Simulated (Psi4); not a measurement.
# ULCCD/def2-SVP run of Li3H3 ((LiH)3 ring)

What is the vertical ionisation energy of Li3H3 ((LiH)3 ring) at ULCCD/def2-SVP? 

The calculation is run with Psi4 1.11.

5 further runs of the same task are left out: 2 that didn't finish, 3 set aside as unsound or not needed.

**1. The structure to begin with**

Li3H3 has 6 atoms, charge 0, and is taken as a singlet. The shape comes from GFN2-xTB, which is rough for such elements, and wasn't checked as a minimum.

Bond lengths: Li1–H2 1.583 Å, H2–Li3 1.582 Å, Li3–H4 1.583 Å, H4–Li5 1.583 Å, Li1–H6 1.582 Å, Li5–H6 1.582 Å. Angles: Li1–H2–Li3 111.1°, Li3–H4–Li5 111.2°, Li1–H6–Li5 111.1°, H2–Li1–H6 128.9°, H2–Li3–H4 128.8°, H4–Li5–H6 128.9°.

**2. Energy and gradient at ULCCD/def2-SVP**

h3li3.xyz reads:

```xyz
6
H3Li3
Li     0.499600     0.896170    -1.102510
H      1.619090     0.143830    -0.273600
Li     0.980410    -0.768870     0.849280
H     -0.547460    -0.983030     1.203940
Li    -1.479970    -0.127460     0.253450
H     -1.071660     0.839360    -0.930560
```

run.py reads:

```python
import psi4

psi4.set_memory(1600000000)
psi4.set_num_threads(1)
psi4.set_output_file('h3li3.out', False)

with open('h3li3.xyz') as f:
    atoms = ''.join(f.readlines()[2:])
geom = psi4.geometry('0 1\n' + atoms + '')

psi4.set_options({
    'basis': 'def2-SVP',
    'reference': 'uhf',
    'scf_type': 'pk',
    'cc_type': 'conv',
})

E = psi4.gradient('lccd', molecule=geom)
print('gradient / Eh bohr^-1')
print(E.np.round(6))
for k, v in sorted(psi4.core.scalar_variables().items()):
    print(f'{k:45s} {v:18.10f}')
```

Run with:

```bash
python run.py
```

h3li3.out, cut to the lines that bear on the results:

```text
[...]
  Running in c1 symmetry.
[...]
  Nuclear repulsion =   13.558845012268950
[...]
  Multiplicity = 1
[...]
  Nalpha       = 6
  Nbeta        = 6
[...]
    Number of basis functions: 42
[...]
   @UHF iter   1:   -24.05607645680583   -8.14682e-01   3.22639e-03 DIIS/ADIIS
[...]
   @UHF iter  10:   -24.07366429861000    4.97380e-14   6.01076e-11 DIIS
[...]
   @S^2 Observed:                1.243449788E-14
[...]
    Orbital Energies [Eh]
    ---------------------
    Alpha Occupied:
       1A     -2.375839     2A     -2.374719     3A     -2.374707
       4A     -0.391411     5A     -0.352753     6A     -0.352604
    Alpha Virtual:
       7A      0.043040     8A      0.044258     9A      0.044284
      10A      0.095890    11A      0.156131    12A      0.156182
      13A      0.159809    14A      0.186443    15A      0.186539
      16A      0.229539    17A      0.247101    18A      0.287290
      19A      0.287367    20A      0.351004    21A      0.351072
      22A      0.756467    23A      0.756679    24A      0.765903
      25A      0.777134    26A      0.782808    27A      0.783119
[...]
  @UHF Final Energy:   -24.07366429861000
   => Energetics <=
    Nuclear Repulsion Energy =             13.5588450122689501
    One-Electron Energy =                 -58.8209517073656514
    Two-Electron Energy =                  21.1884423964867068
    Total Energy =                        -24.0736642986099980
  UHF NO Occupations:
  HONO-2 :    4  A 2.0000000
  HONO-1 :    5  A 2.0000000
[...]
 Multipole Moments:
 ------------------------------------------------------------------------------------
     Multipole            Electronic (a.u.)      Nuclear  (a.u.)        Total (a.u.)
 ------------------------------------------------------------------------------------
 L = 1.  Multiply by 2.5417464519 to convert [e a0] to [Debye]
 Dipole X            :          0.0002816           -0.0000658            0.0002158
 Dipole Y            :         -0.0010231            0.0003009           -0.0007222
 Dipole Z            :          0.0013357           -0.0004137            0.0009220
 Magnitude           :                                                    0.0011909
[...]
	SCS-MP2 Total Energy (a.u.)        :   -24.16005867788326
	SOS-MP2 Total Energy (a.u.)        :   -24.16640664970985
	SCSN-MP2 Total Energy (a.u.)       :   -24.07781466996618
[...]
	SOS-PI-MP2 Total Energy (a.u.)     :   -24.17354067671753
[...]
	MP2 Total Energy (a.u.)            :   -24.14736273423009
[...]
```

Wall time 7.8 s (1 thread of Intel Xeon at 2.60GHz (Ice Lake), shared host); peak memory 0.21 GiB.

**3. The doublet cation**

calc.py reads:

```python
import psi4

psi4.set_memory(1600000000)
psi4.set_num_threads(1)
psi4.set_output_file('h3li3.out', False)

molecule = psi4.geometry("""
1 2
Li     0.499600     0.896170    -1.102510
H      1.619090     0.143830    -0.273600
Li     0.980410    -0.768870     0.849280
H     -0.547460    -0.983030     1.203940
Li    -1.479970    -0.127460     0.253450
H     -1.071660     0.839360    -0.930560
units angstrom
""")

psi4.set_options(dict(basis='def2-SVP', reference='uhf', scf_type='pk', cc_type='conv'))

e_tot, wfn = psi4.gradient('lccd', return_wfn=True)
print('gradient / Eh bohr^-1')
print(e_tot.np.round(6))
print(f'energy = {wfn.energy():.10f} Eh')
for k, v in sorted(psi4.core.scalar_variables().items()):
    print(f'{k:45s} {v:18.10f}')
```

Run with:

```bash
python calc.py
```

h3li3.out, cut to the lines that bear on the results:

```text
[...]
  Running in c1 symmetry.
[...]
  Nuclear repulsion =   13.558845012268950
[...]
  Multiplicity = 2
[...]
  Nalpha       = 6
  Nbeta        = 5
[...]
    Number of basis functions: 42
[...]
   @UHF iter   1:   -23.73043474988450   -4.89040e-01   2.66441e-03 ADIIS/DIIS
[...]
   @UHF iter  19:   -23.76095150081486    1.77636e-14   3.24671e-11 DIIS
[...]
   @S^2 Observed:                7.550508357E-01
[...]
  @UHF Final Energy:   -23.76095150081486
   => Energetics <=
    Nuclear Repulsion Energy =             13.5588450122689501
    One-Electron Energy =                 -55.7699580153708823
    Two-Electron Energy =                  18.4501615022870666
    Total Energy =                        -23.7609515008148620
  UHF NO Occupations:
  HONO-2 :    4  A 1.9997382
  HONO-1 :    5  A 1.9977352
[...]
 Multipole Moments:
 ------------------------------------------------------------------------------------
     Multipole            Electronic (a.u.)      Nuclear  (a.u.)        Total (a.u.)
 ------------------------------------------------------------------------------------
 L = 1.  Multiply by 2.5417464519 to convert [e a0] to [Debye]
 Dipole X            :          2.2418651           -0.0000658            2.2417993
 Dipole Y            :          0.1962320            0.0003009            0.1965329
 Dipole Z            :         -0.3766601           -0.0004137           -0.3770738
 Magnitude           :                                                    2.2817699
[...]
	SCS-MP2 Total Energy (a.u.)        :   -23.82350364740997
	SOS-MP2 Total Energy (a.u.)        :   -23.82805396975965
	SCSN-MP2 Total Energy (a.u.)       :   -23.76417972465687
[...]
	SOS-PI-MP2 Total Energy (a.u.)     :   -23.83321569814002
[...]
	MP2 Total Energy (a.u.)            :   -23.81440300271060
[...]
```

It took 7.2 s on 1 thread of Intel Xeon at 2.60GHz (Ice Lake), shared host; peak memory 0.23 GiB.

**4. Outcome**

Level: ULCCD/def2-SVP.

```
                                                                  quantity         value
                                               singlet Li3H3: total energy  -24.16956 Eh
                        singlet Li3H3: HOMO energy (Hartree–Fock orbitals)      -9.59 eV
                        singlet Li3H3: LUMO energy (Hartree–Fock orbitals)       1.17 eV
                      singlet Li3H3: HOMO–LUMO gap (Hartree–Fock orbitals)      10.77 eV
                                         singlet Li3H3: correlation energy     -95.9 mEh
                                   singlet Li3H3: largest force on an atom    0.762 eV/Å
                                              doublet cation: total energy  -23.83074 Eh
doublet cation: HOMO energy (Hartree–Fock orbitals) (highest over α and β)     -14.31 eV
 doublet cation: LUMO energy (Hartree–Fock orbitals) (lowest over α and β)      -7.63 eV
                                        doublet cation: correlation energy     -69.8 mEh
                         doublet cation: ⟨S²⟩ of the reference determinant         0.755
                                  doublet cation: largest force on an atom    2.438 eV/Å
                        vertical ionisation energy (to the doublet cation)      9.220 eV
```

What this shows: Removing an electron at fixed nuclei costs 9.22 eV (890 kJ/mol). The largest force (singlet Li3H3) is 0.76 eV/Å: the shape isn't a stationary point for this species at this level.
